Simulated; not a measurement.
The gradient vanishes at this geometry of [propane]+ (point group C2v).

```xyz
11

C      1.1597     0.5226    -0.3281
C      0.0955    -0.4385    -0.0429
C     -1.2579    -0.0727     0.3717
H      2.0990     0.0609    -0.6235
H      0.8355     1.2383    -1.1048
H      1.3267     1.1825     0.5422
H      0.4882    -1.3863     0.5074
H      0.1069    -1.3442    -0.7745
H     -1.9110    -0.9264     0.5366
H     -1.2264     0.5533     1.2816
H     -1.7161     0.6105    -0.3657
```
Charge +1, spin multiplicity 2.

Q: Minimum or saddle, according to PBE0-D3(BJ)/def2-TZVP, unrestricted?

A: First-order saddle, 108i cm⁻¹. Modes (cm⁻¹): 108i, 23, 396, 522, 657, 837, 841, 882, 894, 961, 982, 1178, 1250, 1319, 1346, 1382, 1394, 1447, 1481, 2310, 2598, 2928, 2963, 2973, 2976, 3178, 3178. The lowest imaginary mode moves mainly H10, H6, H11, H5, H9. Stepping along it and relaxing lowers the energy by 0.85 kJ/mol: the bonds are kept (that point against this one: another conformation, C–C–C–H torsions 33/34/80/162° against 56/180°), and the point group is then C2 (minimum). The finite-difference Hessian keeps the D3 coordination weights fixed. Another start of this set ends 6.83 kJ/mol lower than the final point, the C2 minimum (same bonds; that end against the C2 minimum: C–C 1.57 against 1.46 Å; sorted bond angles differing by up to 39°; C–C–C–H torsions 67/180° against 33/34/80/162°, perhaps another electronic state; C2v). At the final point <S²> = 0.75.
